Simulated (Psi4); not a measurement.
**UDSD-PBEP86/def2-TZVP (density fitting for correlation) run of BCl2 (SMILES Cl[B]Cl)**

What is the vertical ionisation energy of BCl2 at UDSD-PBEP86/def2-TZVP (density fitting for correlation)? 

The results are computed with Psi4 1.11.

2 further runs of the same task are left out: 2 set aside as unsound or not needed.

**1. The system as given**

The species is BCl2 (3 atoms), meant as a doublet with charge 0. As SMILES, `Cl[B]Cl`. Geometry: relaxed at PBE0-D4/def2-TZVP.

Bond lengths: Cl1–B2 1.720 Å, B2–Cl3 1.720 Å. Angles: Cl1–B2–Cl3 125.4°.

**2. The energy at UDSD-PBEP86/def2-TZVP (density fitting for correlation)**

The input, bcl2.xyz:

```xyz
3
BCl2
Cl     0.371500    -1.525600     0.030000
B     -0.463900    -0.050300    -0.256900
Cl     0.081500     1.511100     0.213700
```

The input, bcl2_ase.py:

```python
import numpy as np
from ase.calculators.psi4 import Psi4
from ase.io import read

a = read('bcl2.xyz')
calc = Psi4(atoms=a, method='dsd-pbep86', basis='def2-TZVP', memory='1600MB', num_threads=1, charge=0, multiplicity=2, label='calc', reference='uks')
calc.psi4.set_options({'puream': True, 'e_convergence': 1e-09, 'd_convergence': 1e-08, 'scf_type': 'pk', 'dft_radial_points': 99, 'dft_spherical_points': 590, 'num_frozen_docc': 11, 'maxiter': 100})
a.calc = calc

print(f'energy: {a.get_potential_energy():.6f} eV')
```

Run with:

```
$ python bcl2_ase.py
```

calc.dat:

```text
=> Loading Basis Set <=

    Name: DEF2-TZVP
    Role: ORBITAL
    Keyword: BASIS

         ---------------------------------------------------------
                                   SCF
                              UKS Reference
                        1 Threads,   1525 MiB Core
         ---------------------------------------------------------

  ==> Geometry <==

    Molecular point group: c1
    Full point group: C1

    Geometry (in Angstrom), charge = 0, multiplicity = 2:

       Center              X                  Y                   Z               Mass
    ------------   -----------------  -----------------  -----------------  -----------------
         CL           0.238898766027    -1.512494927756    -0.040337604819    34.968852682000
         B           -0.596501233973    -0.037194927756    -0.327237604819    11.009305360000
         CL          -0.051101233973     1.524205072244     0.143362395181    34.968852682000

  Running in c1 symmetry.

  Rotational constants: A =      2.84948  B =      0.10323  C =      0.09963 [cm^-1]
  Rotational constants: A =  85425.26624  B =   3094.90399  C =   2986.69779 [MHz]
  Nuclear repulsion =  102.359078461763886

  Charge       = 0
  Multiplicity = 2
  Electrons    = 39
  Nalpha       = 20
  Nbeta        = 19

  ==> Algorithm <==

  SCF Algorithm Type is PK.
  DIIS enabled.
  MOM disabled.
  Fractional occupation disabled.
  Guess Type is SAD.
  Energy threshold   = 1.00e-09
  Density threshold  = 1.00e-08
  Integral threshold = 1.00e-12

  ==> Primary Basis <==

  Basis Set: DEF2-TZVP
    Blend: DEF2-TZVP
    Number of shells: 37
    Number of basis functions: 105
    Number of Cartesian functions: 120
    Spherical Harmonics?: true
    Max angular momentum: 3

  ==> DFT Potential <==

   => LibXC <=

    Version 7.1.2

   => Composite Functional: DSD-PBEP86 <=

    DSD-PBEP86 SCS Double Hybrid XC Functional (not dispersion corrected)

    Deriv               =              1
    GGA                 =           TRUE
    Meta                =          FALSE

    Exchange Hybrid     =           TRUE
    MP2 Hybrid          =           TRUE

   => Exchange Functionals <=

    0.2800     XC_GGA_X_PBE

   => Exact (HF) Exchange <=

    0.7200               HF

   => Correlation Functionals <=

    0.4400     XC_GGA_C_P86

   => MP2 Correlation <=

    MP2 SCS Hybrid      =           TRUE
    MP2 OS Alpha        =       0.510000
    MP2 SS Alpha        =       0.360000

   => LibXC Density Thresholds  <==

    XC_GGA_C_P86:  1.00E-15
    XC_GGA_X_PBE:  1.00E-15

   => Molecular Quadrature <=

    Radial Scheme          =       TREUTLER
    Pruning Scheme         =           NONE
    Nuclear Scheme         =       TREUTLER

    Blocking Scheme        =         OCTREE
    BS radius alpha        =              1
    Pruning alpha          =              1
    Radial Points          =             99
    Spherical Points       =            590
    Total Points           =         166078
    Total Blocks           =           1316
    Max Points             =            256
    Max Functions          =            100
    Weights Tolerance      =       1.00E-15

  ==> Integral Setup <==

  Using in-core PK algorithm.
   Calculation information:
      Number of atoms:                   3
      Number of AO shells:              37
      Number of primitives:             74
      Number of atomic orbitals:       120
      Number of basis functions:       105

      Integral cutoff                 1.00e-12
      Number of threads:                 1

  Performing in-core PK
  Using 30974790 doubles for integral storage.
  We computed 216777 shell quartets total.
  Whereas there are 247456 unique shell quartets.

  ==> DiskJK: Disk-Based J/K Matrices <==

    J tasked:                  Yes
    K tasked:                  Yes
    wK tasked:                  No
    Memory [MiB]:              927
    Schwarz Cutoff:          1E-12

  Cached 50.0% of DFT collocation blocks in 0.191 [GiB].

  Minimum eigenvalue in the overlap matrix is 1.6940846838E-03.
  Reciprocal condition number of the overlap matrix is 3.6218711291E-04.
    Using symmetric orthogonalization.

  ==> Pre-Iterations <==

  SCF Guess: Superposition of Atomic Densities via on-the-fly atomic UHF (no occupation information).

   -------------------------
    Irrep   Nso     Nmo
   -------------------------
     A        105     105
   -------------------------
    Total     105     105
   -------------------------

  ==> Iterations <==

                        Total Energy        Delta E     RMS |[F,P]|

   @UKS iter SAD:  -944.10726841169173   -9.44107e+02   0.00000e+00
   @UKS iter   1:  -944.34516895004515   -2.37901e-01   2.44612e-03 ADIIS/DIIS
   @UKS iter   2:  -944.36286959700590   -1.77006e-02   9.50432e-04 ADIIS/DIIS
   @UKS iter   3:  -944.36589998508134   -3.03039e-03   1.67122e-04 ADIIS/DIIS
   @UKS iter   4:  -944.36638314968150   -4.83165e-04   7.33233e-05 DIIS
   @UKS iter   5:  -944.36643704389121   -5.38942e-05   2.31352e-05 DIIS
   @UKS iter   6:  -944.36644681418613   -9.77029e-06   8.17384e-06 DIIS
   @UKS iter   7:  -944.36644823736879   -1.42318e-06   3.15905e-06 DIIS
   @UKS iter   8:  -944.36644845017031   -2.12802e-07   1.08587e-06 DIIS
   @UKS iter   9:  -944.36644847475952   -2.45892e-08   3.45561e-07 DIIS
   @UKS iter  10:  -944.36644847784783   -3.08830e-09   7.96729e-08 DIIS
   @UKS iter  11:  -944.36644847799460   -1.46770e-10   1.95337e-08 DIIS
   @UKS iter  12:  -944.36644847800437   -9.77707e-12   5.35768e-09 DIIS
  Energy and wave function converged.

  ==> Post-Iterations <==

   Electrons on quadrature grid:
      Nalpha   =   19.9999999501 ; deviation = -4.992e-08
      Nbeta    =   18.9999999575 ; deviation = -4.251e-08
      Ntotal   =   38.9999999076 ; deviation = -9.243e-08

   @Spin Contamination Metric:   4.741443626E-03
   @S^2 Expected:                7.500000000E-01
   @S^2 Observed:                7.547414436E-01
   @S   Expected:                5.000000000E-01
   @S   Observed:                5.000000000E-01

    Orbital Energies [Eh]
    ---------------------

    Alpha Occupied:

       1A   -103.704754     2A   -103.704746     3A    -10.210834
       4A    -10.210823     5A     -7.776156     6A     -7.776148
       7A     -7.772642     8A     -7.772634     9A     -7.772616
      10A     -7.772607    11A     -7.431623    12A     -1.073777
      13A     -1.036664    14A     -0.644321    15A     -0.553000
      16A     -0.511912    17A     -0.491945    18A     -0.441604
      19A     -0.436762    20A     -0.317555

    Alpha Virtual:

      21A      0.009029    22A      0.112730    23A      0.147308
      24A      0.148353    25A      0.178740    26A      0.183423
      27A      0.224945    28A      0.329594    29A      0.336196
      30A      0.380419    31A      0.391400    32A      0.394299
      33A      0.441259    34A      0.454374    35A      0.471226
      36A      0.487060    37A      0.526886    38A      0.560706
      39A      0.577433    40A      0.609218    41A      0.676637
      42A      0.679740    43A      0.758248    44A      0.791683
      45A      0.821038    46A      0.879715    47A      0.921214
      48A      0.926916    49A      1.038214    50A      1.045287
      51A      1.104507    52A      1.121849    53A      1.181334
      54A      1.234418    55A      1.727566    56A      1.736578
      57A      1.741137    58A      1.819385    59A      1.825827
      60A      1.841563    61A      1.900046    62A      1.933107
      63A      1.948300    64A      1.948492    65A      1.983095
      66A      1.985937    67A      2.004870    68A      2.016463
      69A      2.016776    70A      2.055070    71A      2.106996
      72A      2.117375    73A      2.193297    74A      2.197886
      75A      2.259814    76A      2.263639    77A      2.272611
      78A      2.285654    79A      2.350846    80A      2.402561
      81A      2.417504    82A      2.427102    83A      2.442957
      84A      2.444687    85A      2.492581    86A      2.612452
      87A      2.623091    88A      2.647461    89A      2.763888
      90A      2.847856    91A      3.089239    92A      3.129429
      93A      3.151256    94A      3.316246    95A      3.474007
      96A      3.507334    97A     11.199546    98A     11.216604
      99A     11.228242   100A     11.263180   101A     11.647322
     102A     11.728772   103A     14.503609   104A     25.345471
     105A     25.521777

    Beta Occupied:

       1A   -103.703745     2A   -103.703737     3A    -10.209772
       4A    -10.209760     5A     -7.773882     6A     -7.773874
       7A     -7.772547     8A     -7.772539     9A     -7.770456
      10A     -7.770448    11A     -7.412400    12A     -1.064239
      13A     -1.029481    14A     -0.619941    15A     -0.539124
      16A     -0.488645    17A     -0.477783    18A     -0.443189
      19A     -0.428810

    Beta Virtual:

      20A      0.007949    21A      0.040357    22A      0.129206
      23A      0.155936    24A      0.160346    25A      0.185797
      26A      0.206536    27A      0.238470    28A      0.337172
      29A      0.359600    30A      0.383902    31A      0.408869
      32A      0.417773    33A      0.448794    34A      0.460425
      35A      0.472742    36A      0.492729    37A      0.530199
      38A      0.561680    39A      0.597917    40A      0.627514
      41A      0.683357    42A      0.689288    43A      0.777982
      44A      0.802385    45A      0.827913    46A      0.933535
      47A      0.936858    48A      0.942920    49A      1.049950
      50A      1.064953    51A      1.113348    52A      1.133627
      53A      1.193819    54A      1.240337    55A      1.741254
      56A      1.749052    57A      1.762148    58A      1.849784
      59A      1.856970    60A      1.865330    61A      1.915901
      62A      1.936243    63A      1.951087    64A      1.952969
      65A      1.986642    66A      1.990692    67A      2.020627
      68A      2.036037    69A      2.038551    70A      2.077183
      71A      2.112616    72A      2.124116    73A      2.198484
      74A      2.212019    75A      2.260822    76A      2.264732
      77A      2.276399    78A      2.290198    79A      2.379814
      80A      2.403026    81A      2.420825    82A      2.427303
      83A      2.447834    84A      2.459242    85A      2.502494
      86A      2.617335    87A      2.628220    88A      2.658485
      89A      2.770972    90A      2.865355    91A      3.095244
      92A      3.140319    93A      3.154447    94A      3.330186
      95A      3.481291    96A      3.513529    97A     11.199611
      98A     11.219018    99A     11.228316   100A     11.265766
     101A     11.649547   102A     11.730774   103A     14.523637
     104A     25.347011   105A     25.523305

    Final Occupation by Irrep:
              A
    DOCC [    19 ]
    SOCC [     1 ]
    NA   [    20 ]
    NB   [    19 ]

  @UKS Final Energy:  -944.36644847800437

   => Energetics <=

    Nuclear Repulsion Energy =            102.3590784617638860
    One-Electron Energy =               -1506.9010268369006553
    Two-Electron Energy =                 477.3401807828388428
    DFT Exchange-Correlation Energy =     -17.1646808857064386
    Empirical Dispersion Energy =           0.0000000000000000
    VV10 Nonlocal Energy =                  0.0000000000000000
    Total Energy =                       -944.3664484780043722

  UHF NO Occupations:
  HONO-2 :   18  A 1.9993653
  HONO-1 :   19  A 1.9987513
  HONO-0 :   20  A 1.0000000
  LUNO+0 :   21  A 0.0012487
  LUNO+1 :   22  A 0.0006347
  LUNO+2 :   23  A 0.0002517
  LUNO+3 :   24  A 0.0000947

Computation Completed

Properties will be evaluated at   0.000000,   0.000000,   0.000000 [a0]

Properties computed using the SCF density matrix

 Multipole Moments:

 ------------------------------------------------------------------------------------
     Multipole            Electronic (a.u.)      Nuclear  (a.u.)        Total (a.u.)
 ------------------------------------------------------------------------------------

 L = 1.  Multiply by 2.5417464519 to convert [e a0] to [Debye]
 Dipole X            :         -0.3627758            0.3969405            0.0341647
 Dipole Y            :         -0.0227334            0.0247513            0.0020179
 Dipole Z            :         -0.1990296            0.2177596            0.0187300
 Magnitude           :                                                    0.0390143

 ------------------------------------------------------------------------------------

	total time  =         14 seconds =       0.23 minutes

   => Loading Basis Set <=

    Name: (DEF2-TZVP AUX)
    Role: RIFIT
    Keyword: DF_BASIS_MP2

	 --------------------------------------------------------
	                          DF-MP2
	      2nd-Order Density-Fitted Moller-Plesset Theory
	              UMP2 Wavefunction,   1 Threads

	 --------------------------------------------------------

	 --------------------------------------------------------
	                 NBF =   105, NAUX =   302
	 --------------------------------------------------------
	   CLASS    FOCC     OCC    AOCC    AVIR     VIR    FVIR
	   ALPHA      11      20       9      85      85       0
	    BETA      11      19       8      86      86       0
	 --------------------------------------------------------

	-----------------------------------------------------------
	 ==================> DF-MP2 Energies <====================
	-----------------------------------------------------------
	 Reference Energy          =    -944.3664484780043722 [Eh]
	 Singles Energy            =      -0.0000000000000000 [Eh]
	 Same-Spin Energy          =      -0.1300540391191525 [Eh]
	 Opposite-Spin Energy      =      -0.3657661866764476 [Eh]
	 Correlation Energy        =      -0.4958202257956000 [Eh]
	 Total Energy              =    -944.8622687037999412 [Eh]
	-----------------------------------------------------------
	 ================> DF-SCS-MP2 Energies <==================
	-----------------------------------------------------------
	 SCS Same-Spin Scale       =       0.3600000000000000 [-]
	 SCS Opposite-Spin Scale   =       0.5100000000000000 [-]
	 SCS Same-Spin Energy      =      -0.0468194540828949 [Eh]
	 SCS Opposite-Spin Energy  =      -0.1865407552049883 [Eh]
	 SCS Correlation Energy    =      -0.4822707703847879 [Eh]
	 SCS Total Energy          =    -944.8487192483892159 [Eh]
	-----------------------------------------------------------

    DSD-PBEP86 Energy Summary
    -------------------------
    DFT Reference Energy                  =  -944.3664484780043722
    Scaled MP2 Correlation                =    -0.2333602092878831
    @Final double-hybrid DFT total energy =  -944.5998086872922386

	total time  =          0 seconds =       0.00 minutes
```

On the terminal:

```text
energy: -25703.870033 eV
```

It took 17 s on 1 thread of Intel Xeon Platinum 8259CL at 2.50GHz (Skylake/Cascade Lake), shared host; peak memory 0.67 GiB.

(Part 1 of 2 ends here.)
